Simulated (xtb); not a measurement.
# singlet [AlNH3]+ at 3 levels

Aim: a comparison of 3 runs (GFN2-xTB, GFN0-xTB, GFN1-xTB) of singlet [AlNH3]+. 

The results are computed with xtb 6.7.1.

7 further runs of the same task are left out: 7 set aside as unsound or not needed.

## (1) The structure to begin with

[AlNH3]+: 5 atoms, total charge +1, spin state singlet. As SMILES of the parent species, `[NH2][AlH]`. Geometry: relaxed at PBE0-D4/def2-TZVP. This is one conformer, not always the lowest. That shape belongs to the parent species and isn't relaxed for this state.

Bond lengths: N1–Al2 1.774 Å, N1–H3 1.007 Å, N1–H4 1.009 Å, Al2–H5 1.604 Å. Angles: N1–Al2–H5 115.7°, Al2–N1–H3 125.4°, Al2–N1–H4 124.3°, H3–N1–H4 110.2°.

## (2) Energy and gradient at GFN2-xTB (run 1)

File in.coord:

```
$coord angs
    -0.1166000    -0.6608000     0.1751000  N
     0.8366000     0.8339000     0.1208000  Al
     0.1485000    -1.5053000     0.6555000  H
    -1.0103000    -0.7828000    -0.2774000  H
     0.1918000     2.0414000    -0.7154000  H
$end
```

On the command line:

```console
$ xtb -c 1 --grad --json -- in.coord > xtb.out
```

Output:

```text
* xtb version 6.7.1
[...]
          :  # basis functions                  17          :
[...]
          :  # electrons                        10          :
[...]
          :  Hamiltonian                  GFN2-xTB          :
[...]
          :  net charge                          1          :
          :  unpaired electrons                  0          :
[...]
   *** convergence criteria satisfied after 13 iterations ***
[...]
         ::                     SUMMARY                     ::
         :::::::::::::::::::::::::::::::::::::::::::::::::::::
         :: total energy              -5.014966449305 Eh    ::
         :: gradient norm              0.064547565446 Eh/a0 ::
         :: HOMO-LUMO gap              0.404330516661 eV    ::
         ::.................................................::
         :: SCC energy                -5.073788096482 Eh    ::
         :: -> isotropic ES            0.143722470324 Eh    ::
         :: -> anisotropic ES         -0.008301369529 Eh    ::
         :: -> anisotropic XC          0.011844488505 Eh    ::
         :: -> dispersion             -0.001038732738 Eh    ::
         :: repulsion energy           0.058821647177 Eh    ::
         :: add. restraining           0.000000000000 Eh    ::
         :: total charge               1.000000000000 e     ::
         :::::::::::::::::::::::::::::::::::::::::::::::::::::
[...]
         5        1.9992           -0.6232563             -16.9597 (HOMO)
         6        0.0008           -0.6083974             -16.5553 (LUMO)
[...]
          | TOTAL ENERGY               -5.014966449305 Eh   |
          | GRADIENT NORM               0.064547565446 Eh/α |
          | HOMO-LUMO GAP               0.404330516661 eV   |
           -------------------------------------------------
[...]
```

Standard error:

```text
normal termination of xtb
```

It took 0.021 s on 1 thread of Intel Xeon 6975P-C (Granite Rapids), shared host.

## (3) Energy and gradient at GFN0-xTB (run 2)

File .CHRG:

```
1
```

File .UHF:

```
0
```

in.coord is that of step 2.

On the command line:

```console
$ xtb --json --gfn0 --grad -- in.coord > in.out
```

Output:

```text
* xtb version 6.7.1
[...]
          :  # basis functions                  20          :
[...]
          :  # electrons                        10          :
[...]
 Zeroth order Hamiltonian       ...        0 min,  0.000 sec ( 12.433%)
[...]
         ::                     SUMMARY                     ::
         :::::::::::::::::::::::::::::::::::::::::::::::::::::
         :: total energy              -4.134094451206 Eh    ::
         :: gradient norm              0.030596474379 Eh/a0 ::
         :: HOMO-LUMO gap              2.633312756769 eV    ::
         ::.................................................::
         :: H0 energy                 -5.498453169689 Eh    ::
         :: repulsion energy           0.058775205566 Eh    ::
         :: electrostat energy         1.306014449173 Eh    ::
         :: -> Gsolv                   0.000000000000 Eh    ::
         ::    -> Gsasa                0.000000000000 Eh    ::
         ::    -> Gshift               0.000000000000 Eh    ::
         :: dispersion energy         -0.000430936256 Eh    ::
         :: short-range corr.          0.000000000000 Eh    ::
         :: add. restraining           0.000000000000 Eh    ::
         :: total charge               1.000000000000 e     ::
         :::::::::::::::::::::::::::::::::::::::::::::::::::::
[...]
         5        2.0000           -0.4506697             -12.2633 (HOMO)
         6                         -0.3538972              -9.6300 (LUMO)
[...]
          | TOTAL ENERGY               -4.134094451206 Eh   |
          | GRADIENT NORM               0.030596474379 Eh/α |
          | HOMO-LUMO GAP               2.633312756769 eV   |
           -------------------------------------------------
[...]
```

Standard error:

```text
normal termination of xtb
```

Run time: 0.021 s. Hardware: 1 thread of Intel Xeon 6975P-C (Granite Rapids), shared host.

## (4) Energy and forces at GFN1-xTB (run 3)

.CHRG is that of step 3.

.UHF is that of step 3.

File coord:

```
$coord angs
    -0.1166000    -0.6608000     0.1751000  N
     0.8366000     0.8339000     0.1208000  Al
     0.1485000    -1.5053000     0.6555000  H
    -1.0103000    -0.7828000    -0.2774000  H
     0.1918000     2.0414000    -0.7154000  H
$end
```

On the command line:

```console
$ xtb coord --grad --gfn 1 > coord.out 2> xtb.err
```

Output:

```text
* xtb version 6.7.1
[...]
          :  # basis functions                  20          :
[...]
          :  # electrons                        10          :
[...]
          :  Hamiltonian                  GFN1-xTB          :
[...]
          :  net charge                          1          :
          :  unpaired electrons                  0          :
[...]
   *** convergence criteria satisfied after 9 iterations ***
[...]
         ::                     SUMMARY                     ::
         :::::::::::::::::::::::::::::::::::::::::::::::::::::
         :: total energy              -5.590133082261 Eh    ::
         :: gradient norm              0.056902521892 Eh/a0 ::
         :: HOMO-LUMO gap              1.353201447760 eV    ::
         ::.................................................::
         :: SCC energy                -5.641462775122 Eh    ::
         :: -> electrostatic           0.130775557673 Eh    ::
         :: repulsion energy           0.052181137775 Eh    ::
         :: dispersion energy         -0.000851444915 Eh    ::
         :: halogen bond corr.         0.000000000000 Eh    ::
         :: add. restraining           0.000000000000 Eh    ::
         :: total charge               1.000000000000 e     ::
         :::::::::::::::::::::::::::::::::::::::::::::::::::::
[...]
         5        2.0000           -0.6490381             -17.6612 (HOMO)
         6                         -0.5993088             -16.3080 (LUMO)
[...]
          | TOTAL ENERGY               -5.590133082261 Eh   |
          | GRADIENT NORM               0.056902521892 Eh/α |
          | HOMO-LUMO GAP               1.353201447760 eV   |
           -------------------------------------------------
[...]
```

Standard error:

```text
normal termination of xtb
```

Wall time 0.021 s (1 thread of Intel Xeon 6975P-C (Granite Rapids), shared host).

## (5) All runs side by side

```csv
run,level,energy (Eh),HOMO energy (eV),LUMO energy (eV),HOMO–LUMO gap (eV),wall time
1,GFN2-xTB,-5.014966,-16.96,-16.56,0.40,0.021 s
2,GFN0-xTB,-4.134094,-12.26,-9.63,2.63,0.021 s
3,GFN1-xTB,-5.590133,-17.66,-16.31,1.35,0.021 s
```

## (6) Results

```
                       quantity         value
            run 3: total energy   -5.59013 Eh
             run 3: HOMO energy     -17.66 eV
             run 3: LUMO energy     -16.31 eV
           run 3: HOMO–LUMO gap       1.35 eV
       run 3: dispersion energy  -2.24 kJ/mol
run 3: largest force on an atom    2.227 eV/Å
```

**Reading.** The HOMO–LUMO gap runs from 0.40 eV (GFN2-xTB) to 2.63 eV (GFN0-xTB). Force-field and semi-empirical energies have zeros of their own, so their totals don't compare. All runs together took 0.063 s, the longest 0.021 s.
